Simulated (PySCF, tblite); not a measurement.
# ClH5OSi, a complex of two parts: infrared bands, NMR shifts and interaction energy, part 3 of 3

tblite 0.8.0 and PySCF 2.14.0. Atoms count from 0, parts from 1.

## (7) Interaction energy: wB97M-D3(BJ)/def2-TZVPD

The job: settings as JSON, then the geometry in Å.

```
{"job": {"kind": "inter", "xc": "wB97M-D3(BJ)", "basis": "def2-TZVPD"}, "charge": 0, "multiplicity": 1, "parts": [{"atoms": "0-5", "charge": 0, "multiplicity": 1}, {"atoms": "6-7", "charge": 0, "multiplicity": 1}]}
O      0.337422     1.108131     0.172518
Si     0.014595    -0.478774    -0.329702
H      0.815801     1.241482     0.994684
H     -0.756006    -0.324723    -1.588727
H      1.294711    -1.206599    -0.562584
H     -0.778227    -1.190317     0.713157
Cl    -0.677332     3.738616    -1.046082
H     -0.247019     2.603016    -0.542631
```

With the program's defaults for keys left out, this is: wB97M-D3(BJ)/def2-TZVPD interaction energy, counterpoise and uncorrected, gas phase.

Standard output:

```text
part 1, own basis, geometry of the cluster
coarse grid: 21480 points
cycle   1  E = -367.1660330310  dE = -1.183e-01  |g| = 6.604e-01  |ddm| = 1.646e+00
cycle   2  E = -367.1413616299  dE =  2.467e-02  |g| = 7.961e-01  |ddm| = 7.071e-01
cycle   3  E = -367.2478205747  dE = -1.065e-01  |g| = 3.309e-02  |ddm| = 3.608e-01
cycle   4  E = -367.2480854663  dE = -2.649e-04  |g| = 9.177e-03  |ddm| = 3.797e-02
cycle   5  E = -367.2481070960  dE = -2.163e-05  |g| = 1.541e-03  |ddm| = 1.273e-02
cycle   6  E = -367.2481079487  dE = -8.527e-07  |g| = 3.469e-04  |ddm| = 2.930e-03
final grid: 44624 points
cycle   7  E = -367.2480844617  dE = -7.144e-08  |g| = 1.200e-04  |ddm| = 1.434e-03
cycle   8  E = -367.2480844684  dE = -6.686e-09  |g| = 5.088e-05  |ddm| = 2.476e-04
cycle   9  E = -367.2480844692  dE = -7.889e-10  |g| = 1.951e-05  |ddm| = 5.709e-05
converged SCF energy = -367.2480844692

part 2, own basis, geometry of the cluster
coarse grid: 8792 points
cycle   1  E = -460.8487427463  dE = -9.787e-02  |g| = 2.212e-01  |ddm| = 7.137e-01
cycle   2  E = -460.8614403566  dE = -1.270e-02  |g| = 1.451e-01  |ddm| = 2.720e-01
cycle   3  E = -460.8663851718  dE = -4.945e-03  |g| = 1.403e-02  |ddm| = 1.028e-01
cycle   4  E = -460.8664275343  dE = -4.236e-05  |g| = 3.454e-03  |ddm| = 9.713e-03
cycle   5  E = -460.8664341312  dE = -6.597e-06  |g| = 8.905e-04  |ddm| = 4.040e-03
final grid: 17120 points
cycle   6  E = -460.8664046395  dE = -4.178e-07  |g| = 3.905e-04  |ddm| = 9.356e-04
cycle   7  E = -460.8664046923  dE = -5.285e-08  |g| = 1.725e-04  |ddm| = 4.230e-04
cycle   8  E = -460.8664046999  dE = -7.583e-09  |g| = 4.561e-05  |ddm| = 1.388e-04
cycle   9  E = -460.8664047015  dE = -1.556e-09  |g| = 4.681e-06  |ddm| = 7.116e-05
cycle  10  E = -460.8664047015  dE = -7.844e-12  |g| = 8.895e-07  |ddm| = 3.877e-06
converged SCF energy = -460.8664047015

part 1, own basis, relaxed alone
coarse grid: 21480 points
cycle   1  E = -367.1688106582  dE = -1.047e-01  |g| = 6.541e-01  |ddm| = 1.653e+00
cycle   2  E = -367.1468394950  dE =  2.197e-02  |g| = 7.799e-01  |ddm| = 6.950e-01
cycle   3  E = -367.2485040611  dE = -1.017e-01  |g| = 3.328e-02  |ddm| = 3.547e-01
cycle   4  E = -367.2487697278  dE = -2.657e-04  |g| = 9.091e-03  |ddm| = 3.784e-02
cycle   5  E = -367.2487911560  dE = -2.143e-05  |g| = 1.523e-03  |ddm| = 1.273e-02
cycle   6  E = -367.2487919911  dE = -8.351e-07  |g| = 3.489e-04  |ddm| = 2.906e-03
final grid: 44624 points
cycle   7  E = -367.2487629028  dE = -9.085e-08  |g| = 1.255e-04  |ddm| = 1.942e-03
cycle   8  E = -367.2487629095  dE = -6.685e-09  |g| = 5.149e-05  |ddm| = 2.996e-04
cycle   9  E = -367.2487629102  dE = -7.581e-10  |g| = 2.008e-05  |ddm| = 6.605e-05
converged SCF energy = -367.2487629102

part 2, own basis, relaxed alone
coarse grid: 8792 points
cycle   1  E = -460.8503332992  dE = -8.165e-02  |g| = 2.169e-01  |ddm| = 7.239e-01
cycle   2  E = -460.8625128267  dE = -1.218e-02  |g| = 1.397e-01  |ddm| = 2.651e-01
cycle   3  E = -460.8670522404  dE = -4.539e-03  |g| = 1.358e-02  |ddm| = 9.818e-02
cycle   4  E = -460.8670933241  dE = -4.108e-05  |g| = 3.364e-03  |ddm| = 9.545e-03
cycle   5  E = -460.8670995727  dE = -6.249e-06  |g| = 8.516e-04  |ddm| = 3.915e-03
final grid: 17120 points
cycle   6  E = -460.8670681926  dE = -3.714e-07  |g| = 3.675e-04  |ddm| = 8.884e-04
cycle   7  E = -460.8670682388  dE = -4.625e-08  |g| = 1.617e-04  |ddm| = 3.980e-04
cycle   8  E = -460.8670682454  dE = -6.570e-09  |g| = 4.219e-05  |ddm| = 1.294e-04
cycle   9  E = -460.8670682467  dE = -1.316e-09  |g| = 3.962e-06  |ddm| = 6.530e-05
cycle  10  E = -460.8670682467  dE = -1.137e-12  |g| = 8.161e-07  |ddm| = 3.307e-06
converged SCF energy = -460.8670682467

cluster
final grid: 61744 points
cycle   1  E = -828.1204284656  dE = -1.102e-02  |g| = 3.673e-02  |ddm| = 2.999e-01
cycle   2  E = -828.1212635262  dE = -8.351e-04  |g| = 1.376e-02  |ddm| = 6.934e-02
cycle   3  E = -828.1213453173  dE = -8.179e-05  |g| = 9.449e-03  |ddm| = 2.199e-02
cycle   4  E = -828.1213672977  dE = -2.198e-05  |g| = 3.124e-03  |ddm| = 9.174e-03
cycle   5  E = -828.1213695579  dE = -2.260e-06  |g| = 4.283e-04  |ddm| = 2.780e-03
cycle   6  E = -828.1213696469  dE = -8.896e-08  |g| = 1.497e-04  |ddm| = 8.150e-04
cycle   7  E = -828.1213696566  dE = -9.678e-09  |g| = 2.341e-05  |ddm| = 2.426e-04
cycle   8  E = -828.1213696570  dE = -4.370e-10  |g| = 8.924e-06  |ddm| = 6.901e-05
converged SCF energy = -828.1213696570

part 1 in the basis of the cluster
final grid: 61744 points
cycle   1  E = -367.2481569126  dE = -7.334e-05  |g| = 1.512e-03  |ddm| = 1.735e-01
cycle   2  E = -367.2481581892  dE = -1.277e-06  |g| = 2.829e-04  |ddm| = 2.199e-02
cycle   3  E = -367.2481582310  dE = -4.180e-08  |g| = 1.944e-04  |ddm| = 3.895e-03
cycle   4  E = -367.2481582372  dE = -6.179e-09  |g| = 2.542e-05  |ddm| = 1.771e-04
cycle   5  E = -367.2481582374  dE = -1.922e-10  |g| = 3.488e-06  |ddm| = 1.026e-04
converged SCF energy = -367.2481582374

part 2 in the basis of the cluster
final grid: 61744 points
cycle   1  E = -460.8665117603  dE = -1.133e-04  |g| = 1.614e-03  |ddm| = 1.563e-01
cycle   2  E = -460.8665128968  dE = -1.137e-06  |g| = 2.721e-04  |ddm| = 1.650e-02
cycle   3  E = -460.8665129383  dE = -4.142e-08  |g| = 1.027e-04  |ddm| = 2.702e-03
cycle   4  E = -460.8665129403  dE = -1.991e-09  |g| = 1.673e-05  |ddm| = 2.249e-04
cycle   5  E = -460.8665129404  dE = -1.248e-10  |g| = 2.159e-06  |ddm| = 7.877e-05
converged SCF energy = -460.8665129404

Interaction energy (kcal/mol)
  counterpoise       -5.338
  uncorrected        -5.457
  dispersion part    -1.135
  deformation         0.844
  binding            -4.494

Decomposition of the uncorrected value (kcal/mol)
  electrostatic     -11.929
  Pauli              15.111
  orbital            -7.505
  dispersion         -1.135

Charge of each part in the cluster: 0.046 -0.046
```

Wall time 27 s (1 thread of Arm Neoverse V1, shared host); peak memory 0.6 GiB.

Counterpoise interaction energy: -5.34 kcal/mol.

## (8) Interaction energy: BHandHLYP/def2-SVPD

The job: settings as JSON, then the geometry in Å.

```
{"job": {"kind": "inter", "xc": "BHandHLYP", "basis": "def2-SVPD"}, "charge": 0, "multiplicity": 1, "parts": [{"atoms": "0-5", "charge": 0, "multiplicity": 1}, {"atoms": "6-7", "charge": 0, "multiplicity": 1}]}
O      0.337422     1.108131     0.172518
Si     0.014595    -0.478774    -0.329702
H      0.815801     1.241482     0.994684
H     -0.756006    -0.324723    -1.588727
H      1.294711    -1.206599    -0.562584
H     -0.778227    -1.190317     0.713157
Cl    -0.677332     3.738616    -1.046082
H     -0.247019     2.603016    -0.542631
```

Method: BHandHLYP/def2-SVPD interaction energy, counterpoise and uncorrected, gas phase.

Standard output:

```text
part 1, own basis, geometry of the cluster
coarse grid: 5192 points
cycle   1  E = -366.8626964029  dE = -1.170e-01  |g| = 5.962e-01  |ddm| = 2.228e+00
cycle   2  E = -366.8227218862  dE =  3.997e-02  |g| = 7.578e-01  |ddm| = 1.060e+00
cycle   3  E = -366.9325422924  dE = -1.098e-01  |g| = 3.279e-02  |ddm| = 5.582e-01
cycle   4  E = -366.9327853931  dE = -2.431e-04  |g| = 5.741e-03  |ddm| = 6.336e-02
cycle   5  E = -366.9327940127  dE = -8.620e-06  |g| = 5.772e-04  |ddm| = 1.273e-02
final grid: 44624 points
cycle   6  E = -366.9666814500  dE = -3.268e-06  |g| = 6.601e-04  |ddm| = 9.569e-03
cycle   7  E = -366.9666815762  dE = -1.263e-07  |g| = 3.450e-04  |ddm| = 1.115e-03
cycle   8  E = -366.9666816004  dE = -2.418e-08  |g| = 1.473e-04  |ddm| = 4.657e-04
cycle   9  E = -366.9666816047  dE = -4.270e-09  |g| = 5.935e-05  |ddm| = 1.475e-04
cycle  10  E = -366.9666816055  dE = -7.946e-10  |g| = 2.535e-06  |ddm| = 5.356e-05
converged SCF energy = -366.9666816055

part 2, own basis, geometry of the cluster
coarse grid: 2248 points
cycle   1  E = -460.6223488446  dE = -8.880e-02  |g| = 1.868e-01  |ddm| = 9.524e-01
cycle   2  E = -460.6301604362  dE = -7.812e-03  |g| = 1.322e-01  |ddm| = 3.340e-01
cycle   3  E = -460.6352518524  dE = -5.091e-03  |g| = 6.706e-03  |ddm| = 1.481e-01
cycle   4  E = -460.6352713863  dE = -1.953e-05  |g| = 1.579e-03  |ddm| = 8.156e-03
cycle   5  E = -460.6352726008  dE = -1.214e-06  |g| = 5.869e-04  |ddm| = 2.193e-03
final grid: 17120 points
cycle   6  E = -460.6643176103  dE = -7.215e-07  |g| = 7.279e-04  |ddm| = 4.770e-03
cycle   7  E = -460.6643176866  dE = -7.627e-08  |g| = 5.092e-04  |ddm| = 1.356e-03
cycle   8  E = -460.6643177545  dE = -6.795e-08  |g| = 1.466e-05  |ddm| = 5.931e-04
cycle   9  E = -460.6643177546  dE = -1.037e-10  |g| = 6.113e-06  |ddm| = 3.229e-05
converged SCF energy = -460.6643177546

part 1, own basis, relaxed alone
coarse grid: 5192 points
cycle   1  E = -366.8648559392  dE = -1.032e-01  |g| = 5.907e-01  |ddm| = 2.240e+00
cycle   2  E = -366.8281383769  dE =  3.672e-02  |g| = 7.419e-01  |ddm| = 1.044e+00
cycle   3  E = -366.9329414955  dE = -1.048e-01  |g| = 3.305e-02  |ddm| = 5.482e-01
cycle   4  E = -366.9331865365  dE = -2.450e-04  |g| = 5.734e-03  |ddm| = 6.276e-02
cycle   5  E = -366.9331951339  dE = -8.597e-06  |g| = 5.751e-04  |ddm| = 1.281e-02
final grid: 44624 points
cycle   6  E = -366.9670668406  dE = -3.207e-06  |g| = 6.595e-04  |ddm| = 1.153e-02
cycle   7  E = -366.9670669503  dE = -1.097e-07  |g| = 4.075e-04  |ddm| = 1.200e-03
cycle   8  E = -366.9670669816  dE = -3.134e-08  |g| = 1.583e-04  |ddm| = 4.880e-04
cycle   9  E = -366.9670669867  dE = -5.079e-09  |g| = 4.899e-05  |ddm| = 1.535e-04
cycle  10  E = -366.9670669873  dE = -5.999e-10  |g| = 2.620e-06  |ddm| = 5.213e-05
converged SCF energy = -366.9670669873

part 2, own basis, relaxed alone
coarse grid: 2248 points
cycle   1  E = -460.6239507693  dE = -7.316e-02  |g| = 1.823e-01  |ddm| = 9.654e-01
cycle   2  E = -460.6314222610  dE = -7.471e-03  |g| = 1.259e-01  |ddm| = 3.232e-01
cycle   3  E = -460.6359925357  dE = -4.570e-03  |g| = 6.594e-03  |ddm| = 1.418e-01
cycle   4  E = -460.6360112614  dE = -1.873e-05  |g| = 1.466e-03  |ddm| = 7.835e-03
cycle   5  E = -460.6360123466  dE = -1.085e-06  |g| = 5.431e-04  |ddm| = 2.060e-03
final grid: 17120 points
cycle   6  E = -460.6649492413  dE = -6.804e-07  |g| = 6.281e-04  |ddm| = 4.661e-03
cycle   7  E = -460.6649492997  dE = -5.840e-08  |g| = 4.267e-04  |ddm| = 1.152e-03
cycle   8  E = -460.6649493475  dE = -4.775e-08  |g| = 1.360e-05  |ddm| = 4.999e-04
cycle   9  E = -460.6649493476  dE = -1.003e-10  |g| = 4.259e-06  |ddm| = 3.132e-05
converged SCF energy = -460.6649493476

cluster
final grid: 61744 points
cycle   1  E = -827.6406779211  dE = -1.218e-02  |g| = 3.012e-02  |ddm| = 5.647e-01
cycle   2  E = -827.6411544765  dE = -4.766e-04  |g| = 1.221e-02  |ddm| = 8.888e-02
cycle   3  E = -827.6411955336  dE = -4.106e-05  |g| = 6.888e-03  |ddm| = 2.226e-02
cycle   4  E = -827.6412070450  dE = -1.151e-05  |g| = 2.674e-03  |ddm| = 8.422e-03
cycle   5  E = -827.6412085496  dE = -1.505e-06  |g| = 4.468e-04  |ddm| = 2.660e-03
cycle   6  E = -827.6412086052  dE = -5.554e-08  |g| = 7.938e-05  |ddm| = 7.022e-04
cycle   7  E = -827.6412086075  dE = -2.315e-09  |g| = 7.973e-06  |ddm| = 1.713e-04
cycle   8  E = -827.6412086075  dE = -3.047e-11  |g| = 1.993e-06  |ddm| = 1.852e-05
converged SCF energy = -827.6412086075

part 1 in the basis of the cluster
final grid: 61744 points
cycle   1  E = -366.9673561338  dE = -6.765e-04  |g| = 3.238e-03  |ddm| = 3.824e-01
cycle   2  E = -366.9673608419  dE = -4.708e-06  |g| = 8.697e-04  |ddm| = 3.151e-02
cycle   3  E = -366.9673608894  dE = -4.744e-08  |g| = 8.536e-04  |ddm| = 3.466e-03
cycle   4  E = -366.9673610241  dE = -1.347e-07  |g| = 8.092e-05  |ddm| = 7.678e-04
cycle   5  E = -366.9673610255  dE = -1.384e-09  |g| = 7.033e-06  |ddm| = 9.723e-05
cycle   6  E = -366.9673610255  dE = -2.490e-11  |g| = 1.590e-06  |ddm| = 2.531e-05
converged SCF energy = -366.9673610255

part 2 in the basis of the cluster
final grid: 61744 points
cycle   1  E = -460.6648654855  dE = -5.517e-04  |g| = 1.914e-03  |ddm| = 3.076e-01
cycle   2  E = -460.6648670671  dE = -1.582e-06  |g| = 1.819e-04  |ddm| = 1.907e-02
cycle   3  E = -460.6648670847  dE = -1.759e-08  |g| = 7.485e-05  |ddm| = 1.621e-03
cycle   4  E = -460.6648670865  dE = -1.725e-09  |g| = 1.385e-05  |ddm| = 1.186e-04
cycle   5  E = -460.6648670865  dE = -6.605e-11  |g| = 2.816e-06  |ddm| = 2.834e-05
converged SCF energy = -460.6648670865

Interaction energy (kcal/mol)
  counterpoise       -5.635
  uncorrected        -6.410
  dispersion part     0.000
  deformation         0.638
  binding            -4.997

Decomposition of the uncorrected value (kcal/mol)
  electrostatic     -12.645
  Pauli              14.210
  orbital            -7.975
  dispersion          0.000

Charge of each part in the cluster: 0.046 -0.046
```

Run time: 6.3 s. Hardware: 1 thread of Arm Neoverse V1, shared host; peak memory 0.53 GiB.

Counterpoise interaction energy: -5.64 kcal/mol.

## (9) NMR shieldings: SCAN/aug-cc-pVDZ

The job: settings as JSON, then the geometry in Å.

```
{"job": {"kind": "nmr", "xc": "SCAN", "basis": "aug-cc-pVDZ", "pop": true, "scf": {"max_cycle": 51}}, "charge": 0, "multiplicity": 1, "parts": [{"atoms": "0-5", "charge": 0, "multiplicity": 1}, {"atoms": "6-7", "charge": 0, "multiplicity": 1}]}
O      0.337422     1.108131     0.172518
Si     0.014595    -0.478774    -0.329702
H      0.815801     1.241482     0.994684
H     -0.756006    -0.324723    -1.588727
H      1.294711    -1.206599    -0.562584
H     -0.778227    -1.190317     0.713157
Cl    -0.677332     3.738616    -1.046082
H     -0.247019     2.603016    -0.542631
```

Method: SCAN/aug-cc-pVDZ.

Standard output:

```text
NotImplementedError: meta-GGA GIAO
```

Run time: 8.8 s. Hardware: 1 thread of Arm Neoverse V1, shared host; peak memory 0.48 GiB.

Diagnosis: This response code has no terms for the kinetic-energy density, so it refuses meta-GGA functionals here. Cure: take a GGA or a hybrid, or another code.

## (10) Side by side

Energies in kcal/mol, with wall time:

| run | counterpoise | BSSE | electrostatic | Pauli | orbital | dispersion | time |
| --- | --- | --- | --- | --- | --- | --- | --- |
| PBE0-D3(BJ)/def2-TZVPD | -6.38 | 0.14 | -11.67 | 14.06 | -8.00 | -0.91 | 14 s |
| wB97M-D3(BJ)/def2-TZVPD | -5.34 | 0.12 | -11.93 | 15.11 | -7.50 | -1.13 | 27 s |
| BHandHLYP/def2-SVPD | -5.64 | 0.77 | -12.64 | 14.21 | -7.98 | – | 6.3 s |

## (11) Results

This closing draws on all 3 parts.

| quantity | value |
| --- | --- |
| binding energy (GFN2-xTB) | -5.88 kcal/mol |
| strongest single infrared mode (GFN2-xTB) | 857 cm⁻¹ |
| point group | C1 |
| rotational constants (main isotopes) | 25.99, 1.53, 1.47 GHz |
| shieldings of H, O, Si, Cl (PBE0/pcSseg-1) | H7 24.8, H4 26.2, H5 26.2, H3 26.3, H2 30.5, O0 321.1, Si1 377.8, Cl6 974.7 ppm |
| largest proton shift on binding | H7, +5.57 ppm |
| interaction energy, counterpoise (PBE0-D3(BJ)/def2-TZVPD) | -6.38 kcal/mol |
| superposition error | 0.14 kcal/mol |
| binding energy (with deformation) | -5.46 kcal/mol |
| ΔG of binding, 298 K, 1 atm (xTB thermal terms) | +3.6 kcal/mol |
| range of the interaction energy over the runs of this table | -6.38 to -5.34 kcal/mol |
| runs | 8, of which 1 failed and 0 ended on unsound input |

**Reading.** At its xTB geometry the search ends with the contact H7···O0 (hydrogen bond, 1.75 Å); 4 starts can't prove it the lowest minimum. A later relaxation moves these distances. No mode is imaginary at GFN2-xTB; the softest lies at 27 cm⁻¹. The optimisation took 4 steps and gained 0.181 eV; among the close pairs (by a distance rule), O0–Si1 changed most, from 1.628 to 1.695 Å. At PBE0/pcSseg-1: The widest tensor belongs to Cl6: span 272 ppm, with a paramagnetic part of -172 ppm. On binding (GIAO PBE0/pcSseg-1 NMR shielding, non-relativistic, gas phase), H7 moves most among the protons, 5.57 ppm downfield. Of the attraction, electrostatic 57 %, orbital 39 %, dispersion 4 %; Pauli repulsion takes back 14.06 kcal/mol. With harmonic xTB thermal terms the free energy of binding in the gas phase is about +3.6 kcal/mol; soft modes make that rough. The interaction energy runs from -6.38 (PBE0-D3(BJ)/def2-TZVPD) to -5.34 kcal/mol (wB97M-D3(BJ)/def2-TZVPD). Some runs hold a dispersion term and some don't.
